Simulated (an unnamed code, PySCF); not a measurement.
Species: Br, net charge 0, doublet state.

Quantity: ionisation energy (to the triplet state of charge +1; each state is the SCF solution reached for its spin), in eV. Valence correlation only, unless marked. Open shells are spin-unrestricted. Spin-orbit coupling is left out. Frozen are the shells of the preceding noble gas and the d and f shells that filled before the atom's block. No relativistic terms. CBS(X,Y): correlation extrapolated as X^-3; Hartree-Fock from the larger set. The bracket is a focal-point correction in the basis named.

Measured: 11.81 eV (NIST ASD by pymatgen's periodic table); it holds spin-orbit and relativistic effects, which these rows lack, and core correlation, which the frozen-core levels lack.

```csv
level,program,ionisation energy (eV),error against measurement
HF/def2-QZVPPD,unnamed code,10.75,-1.06
SVWN5/def2-TZVPD,unnamed code,12.10,0.29
r2SCAN/def2-TZVPD,unnamed code,11.90,0.09
BHLYP/def2-TZVPD,unnamed code,11.79,-0.02
M06-2X/def2-TZVPD,PySCF,11.71,-0.10
CAM-B3LYP/def2-TZVPD,unnamed code,11.96,0.15
wB97X-V/def2-TZVPD,unnamed code,11.92,0.11
B2PLYP/def2-TZVPD,unnamed code,11.77,-0.04
MP2/def2-TZVPPD,unnamed code,11.57,-0.24
"MP2/CBS(aug-cc-pVTZ,aug-cc-pVQZ)",unnamed code,11.79,-0.02
RI-MP2/def2-TZVPPD,unnamed code,11.57,-0.24
"RI-MP2/CBS(def2-TZVPPD,def2-QZVPPD)",unnamed code,11.78,-0.03
"CCSD/CBS(aug-cc-pVTZ,aug-cc-pVQZ)",unnamed code,11.80,-0.01
"CCSD/CBS(def2-TZVPPD,def2-QZVPPD)",unnamed code,11.80,-0.01
CCSD(T)/aug-cc-pVDZ,unnamed code,11.46,-0.35
CCSD(T)/aug-cc-pVTZ,unnamed code,11.64,-0.17
CCSD(T)/def2-QZVPPD,unnamed code,11.75,-0.06
"RI-MP2/CBS(def2-TZVPPD,def2-QZVPPD)+[CCSD(T)-MP2]/def2-SVPD",unnamed code,11.76,-0.05
"RI-MP2/CBS(aug-cc-pVTZ,aug-cc-pVQZ)+[CCSD(T)-MP2]/aug-cc-pVTZ",unnamed code,11.83,0.02
"RI-MP2/CBS(def2-TZVPPD,def2-QZVPPD)+[CCSD(T)-MP2]/def2-TZVPPD",unnamed code,11.81,0.00
"CCSD(T)/CBS(aug-cc-pVTZ,aug-cc-pVQZ)",unnamed code,11.86,0.05
```

The unnamed code is a program for electronic structure.
